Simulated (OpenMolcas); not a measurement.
# C3H6S2 (SMILES C1CSSC1): a chain of runs

Aim: the energy (singlet C3H6S2, HF/ANO-S-MB), then the excited states (singlet C3H6S2, CASSCF(4,4)/ANO-S-VDZP), then the vertical excitations (singlet C3H6S2, CASPT2(4,4)/ANO-S-VDZP), then the energy (singlet C3H6S2, CASPT2(4,4)/ANO-S-VDZP) of C3H6S2. 

The results are computed with OpenMolcas 26.06.

## 1. The molecule

C3H6S2: 11 atoms, total charge 0, spin state singlet. As SMILES, `C1CSSC1`. Geometry: relaxed at GFN2-xTB. This is one conformer, not always the lowest.

Bond lengths: C1–C2 1.535 Å, C2–S3 1.828 Å, S3–S4 2.047 Å, C1–C5 1.535 Å, S4–C5 1.828 Å, C1–H6 1.091 Å, C1–H7 1.091 Å, C2–H8 1.090 Å, C2–H9 1.087 Å, C5–H10 1.087 Å, C5–H11 1.089 Å. Some angles: C1–C2–S3 109.2°, C2–C1–C5 111.7°, C2–S3–S4 91.0°, S3–S4–C5 91.1°, C1–C5–S4 109.1°, C1–C2–H8 111.3°, C1–C2–H9 112.6°, S3–C2–H8 107.1°, S3–C2–H9 106.9°, C2–C1–H6 110.0°.

## 2. A single-point energy at HF/ANO-S-MB (run 1)

The input, step1.input:

```
&GATEWAY
Coord
11
bohr
C     -0.75949983     1.15893124     0.41101543
C     -0.03443081    -1.02476068     2.17732354
S      2.59310109    -2.78466262     0.78947088
S      0.94556226    -2.62095565    -2.70625789
C      0.22850568     0.73077599    -2.28205217
H      0.01944528     2.92932116     1.12272409
H     -2.81314080     1.32891210     0.38724268
H     -1.59500444    -2.34738000     2.41025119
H      0.59231576    -0.37475159     4.02214978
H     -1.15059755     1.23300850    -3.71918888
H      1.97374335     1.77154265    -2.61265975
Basis=ANO-S-MB
Group=NoSym
&SEWARD
&SCF
PrOrbitals=1 1
```

The run is started by

```sh
export MOLCAS_MEM=1860
pymolcas step1.input > step1.log
```

What it wrote:

```text
--- Start Module: gateway ---
[...]
--- Stop Module: gateway /rc=_RC_ALL_IS_WELL_ ---
--- Start Module: seward ---
[...]
      Basis functions           39
--- Stop Module: seward /rc=_RC_ALL_IS_WELL_ ---
[...]
--- Start Module: scf ---
[...]
       Convergence after   9 Iterations
[...]
::    Total SCF energy                               -911.7586091113
[...]
      Total spin, S                                     0.0000000000
[...]
      Total electronic charge=   56.000000
      Total            charge=   -0.000000
[...]
      Dipole Moment (debye):
      Origin of the operator (angstrom)=    0.5160   -0.7882   -0.2795
                   X= -1.1246E+00               Y=  1.7181E+00               Z=  6.1002E-01           Total=  2.1422E+00
      Quadrupole Moment (debye*angstrom):
[...]
--- Stop Module: scf /rc=_RC_ALL_IS_WELL_ ---
[...]
```

Run time: 2.7 s. Hardware: 1 thread of Arm Neoverse V1, shared host; peak memory 0.37 GiB.

## 3. The vertical excitations at CASSCF(4,4)/ANO-S-VDZP (RICD fitting, 3 states averaged) (run 2)

The input, step2.inp:

```
&GATEWAY
  Coord
  11
  bohr
  C     -0.75949983     1.15893124     0.41101543
  C     -0.03443081    -1.02476068     2.17732354
  S      2.59310109    -2.78466262     0.78947088
  S      0.94556226    -2.62095565    -2.70625789
  C      0.22850568     0.73077599    -2.28205217
  H      0.01944528     2.92932116     1.12272409
  H     -2.81314080     1.32891210     0.38724268
  H     -1.59500444    -2.34738000     2.41025119
  H      0.59231576    -0.37475159     4.02214978
  H     -1.15059755     1.23300850    -3.71918888
  H      1.97374335     1.77154265    -2.61265975
  Basis
  ANO-S-MB
  Group
  NoSym

&SEWARD

&RASSCF
  FileOrb
  $CurrDir/step1.ScfOrb
  Spin
  1
  Nactel
  4 0 0
  Inactive
  26
  Ras2
  4
  CIRoot
  3 3 1
  OrbListing
  Nothing
>>> COPY $Project.RunFile RUNFIL1
>>> COPY $Project.RasOrb INPORB

&GATEWAY
  Coord
  11
  bohr
  C     -0.75949983     1.15893124     0.41101543
  C     -0.03443081    -1.02476068     2.17732354
  S      2.59310109    -2.78466262     0.78947088
  S      0.94556226    -2.62095565    -2.70625789
  C      0.22850568     0.73077599    -2.28205217
  H      0.01944528     2.92932116     1.12272409
  H     -2.81314080     1.32891210     0.38724268
  H     -1.59500444    -2.34738000     2.41025119
  H      0.59231576    -0.37475159     4.02214978
  H     -1.15059755     1.23300850    -3.71918888
  H      1.97374335     1.77154265    -2.61265975
  Basis
  ANO-S-VDZP
  Group
  NoSym
  RICD

&SEWARD
>>> COPY $Project.RunFile RUNFIL2

&EXPBAS

&RASSCF
  FileOrb
  $Project.ExpOrb
  Spin
  1
  Nactel
  4 0 0
  Inactive
  26
  Ras2
  4
  CIRoot
  3 3 1
  OrbListing
  Nothing
  OrbAppear
  Compact
```

The run is started by

```sh
export MOLCAS_MEM=1860
pymolcas step2.inp > step2.log
```

What it wrote:

```text
[...]
      Basis functions           39
[...]
      Number of active orbitals                  4
[...]
      Spin quantum number                      0.0
[...]
      Active orbitals                            4
[...]
      Number of CSFs                            20
[...]
      Number of root(s) required                 3
[...]
      Convergence after 14 iterations
[...]
      Natural orbitals and occupation numbers for root  1
      sym 1:   1.998888   1.996382   0.003893   0.000837
      Natural orbitals and occupation numbers for root  2
      sym 1:   1.985132   1.013416   0.987451   0.014001
      Natural orbitals and occupation numbers for root  3
      sym 1:   1.141579   1.838948   0.906611   0.112861
      ************************************************************************************************************************
      *                                                    Final results                                                     *
[...]
::    RASSCF root number  1 Total energy:   -911.75978203
::    RASSCF root number  2 Total energy:   -911.57385364
::    RASSCF root number  3 Total energy:   -911.50566152
[...]
      Basis functions          108
[...]
      Convergence after 17 iterations
[...]
      Natural orbitals and occupation numbers for root  1
      sym 1:   1.998929   1.997435   0.002842   0.000794
      Natural orbitals and occupation numbers for root  2
      sym 1:   1.948426   1.050580   0.949893   0.051101
      Natural orbitals and occupation numbers for root  3
      sym 1:   1.522303   1.475039   0.480573   0.522085
[...]
::    RASSCF root number  1 Total energy:   -912.19289553
::    RASSCF root number  2 Total energy:   -912.02628297
::    RASSCF root number  3 Total energy:   -911.97739760
[...]
      Total electronic charge=   56.000000
      Total            charge=   -0.000000
[...]
```

It took 16 s on 1 thread of Arm Neoverse V1, shared host; peak memory 0.37 GiB.

The roots found:

| excited state | energy (eV) |
| --- | --- |
| 1 | 4.534 |
| 2 | 5.864 |

Run 3 isn't shown in full; the table further down has it.

## 4. The distorted shape: the energy at CASPT2(4,4)/ANO-S-VDZP (RICD fitting, ipea shift 0.25 Eh, pt2 variant SS) (run 4)

The input, step4.input:

```
&GATEWAY
 Coord
 11
 angstrom
 C       -0.510560       0.622273       0.216242
 C       -0.126870      -0.533287       1.150932
 S        1.263560      -1.464587       0.416512
 S        0.391720      -1.377957      -1.433348
 C        0.012270       0.395703      -1.208868
 H       -0.098360       1.559123       0.592862
 H       -1.488650       0.703230       0.204920
 H       -0.952690      -1.233187       1.274192
 H        0.204790      -0.189317       2.127172
 H       -0.717520       0.661473      -1.969368
 H        0.935810       0.946453      -1.383818
 Basis=ANO-S-VDZP
 Group=NoSym
 RICD

&SEWARD

&RASSCF
 FileOrb=$CurrDir/step2.RasOrb
 Spin=1
 Nactel=4 0 0
 Inactive=26
 Ras2=4
 OrbListing=Nothing
 OrbAppear=Compact

&CASPT2
 Imaginary=0.2

&RASSI
 NrOfJobIphs=1 all
 IphNames
 JOBMIX
 EJob
```

The run is started by

```sh
export MOLCAS_MEM=1860
pymolcas step4.input > step4.log
```

What it wrote:

```text
--- Start Module: gateway ---
[...]
--- Stop Module: gateway /rc=_RC_ALL_IS_WELL_ ---
[...]
      Basis functions          108
[...]
      Number of active orbitals                  4
[...]
      Spin quantum number                      0.0
[...]
      Active orbitals                            4
[...]
      Number of CSFs                            20
[...]
      Number of root(s) required                 1
[...]
      Convergence after 67 iterations
[...]
      printout of CI-coefficients larger than  0.05 for root  1
      energy=    -912.214852
      conf/sym  1111     Coeff  Weight
             1  2200  -0.98766 0.97548
             6  2020   0.07217 0.00521
             8  2002   0.05023 0.00252
            10  udud   0.09474 0.00898
            14  0202   0.06643 0.00441
      Natural orbitals and occupation numbers for root  1
      sym 1:   1.977418   1.973221   0.024208   0.025153
      ************************************************************************************************************************
      *                                                    Final results                                                     *
[...]
::    RASSCF root number  1 Total energy:   -912.21485215
[...]
      Total electronic charge=   56.000000
      Total            charge=   -0.000000
[...]
--- Start Module: caspt2 ---
[...]
      E2 (Variational):          -0.6466675039
      Total energy:            -912.8615196560
[...]
      Reference weight:           0.79565
[...]
::    CASPT2 Root  1     Total energy:   -912.86151966
[...]
--- Start Module: rassi ---
[...]
::    RASSI State    1     Total energy:    -912.86151965597071
[...]
  SPIN-FREE ENERGIES:
  (Shifted by EMIN (a.u.) =       -912.8615196560)
 SF State       Relative EMIN(au)   Rel lowest level(eV)    D:o, cm**(-1)
     1             0.0000000000        0.0000000000              0.0000
[...]
```

Wall time 32 s (1 thread of Arm Neoverse V1, shared host); peak memory 0.094 GiB.

## 5. Overview of the runs

| run | level | integral approximation | task | partner | energy (Eh) | dipole moment (D) of the reference | wall time |
| --- | --- | --- | --- | --- | --- | --- | --- |
| 1 | HF/ANO-S-MB | none | energy | base | -911.758609 | 2.14 | 2.7 s |
| 2 | CASSCF(4,4)/ANO-S-VDZP (RICD fitting, 3 states averaged) | RICD | excited | base | -912.192896 | 3.05 | 16 s |
| 3 | CASPT2(4,4)/ANO-S-VDZP (RICD fitting, ipea shift 0.25 Eh, pt2 variant MS, 3 states averaged) | RICD | excited | base | -912.873198 | 3.05 | 13 s |
| 4 | CASPT2(4,4)/ANO-S-VDZP (RICD fitting, ipea shift 0.25 Eh, pt2 variant SS) | RICD | energy | C1–H7 0.98 Å | -912.861520 | 3.09 | 32 s |

## 6. What came out

```
                                       quantity          value
                  distorted shape: total energy  -912.86152 Eh
distorted shape: dipole moment (CASSCF density)         3.09 D
```

In words: In run 1 the basis is minimal, so the values are rough. All runs together took 63 s, the longest 32 s.
